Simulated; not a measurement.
Basis sets compared for C6H4. Charge 0, multiplicity 1. Geometry B3LYP-D4/def2-SVP. The program on 4 threads of Arm Neoverse N1 on a shared host; times are rough, and most runs start from earlier orbitals.

Cartesian coordinates in Å:
```
C 0.319 -1.083 0.040
C -0.675 -0.691 -0.841
C 0.763 0.215 0.806
C -0.874 0.702 -0.683
C 1.275 -1.024 0.996
C -0.015 1.245 0.302
H -1.603 1.287 -1.253
H 2.004 -1.609 1.566
H -1.216 -1.334 -1.537
H 0.022 2.292 0.604
```

The structure comes from a short search, and lower isomers may exist.

Binding counts from free atoms (C triplet, H doublet) in the same basis, without a counterpoise term.

| level | functions | energy (Eh) | HOMO (eV) | LUMO (eV) | binding per atom (eV) | wall time |
| --- | --- | --- | --- | --- | --- | --- |
| PBE-D4/def2-SVP | 104 | -230.4484 | -5.64 | -1.86 | 5.30 | 1.3 s |
| PBE-D4/def2-TZVP | 210 | -230.6931 | -5.68 | -1.95 | 5.22 | 2.4 s |
| r2SCAN-D4/def2-TZVP | 210 | -230.8440 | -5.82 | -1.76 | 5.03 | 5 s |
| PBE0-D4/def2-SVP | 104 | -230.4622 | -6.68 | -0.96 | 5.16 | 1.4 s |
| PBE0-D4/def2-TZVP (with forces) | 210 | -230.7049 | -6.66 | -1.01 | 5.08 | 6 s |

(1) Estimate the rows for PBE-D4/def2-TZVPD, r2SCAN-D4/def2-TZVPD, PBE0-D4/def2-TZVPD.

## Answers

(1) 
| level | functions | energy (Eh) | HOMO (eV) | LUMO (eV) | binding per atom (eV) | wall time |
| --- | --- | --- | --- | --- | --- | --- |
| PBE-D4/def2-TZVPD | 258 | -230.6939 | -5.70 | -1.99 | 5.22 | 4.2 s |
| r2SCAN-D4/def2-TZVPD | 258 | -230.8445 | -5.83 | -1.78 | 5.03 | 8 s |
| PBE0-D4/def2-TZVPD | 258 | -230.7055 | -6.68 | -1.06 | 5.09 | 5.5 s |
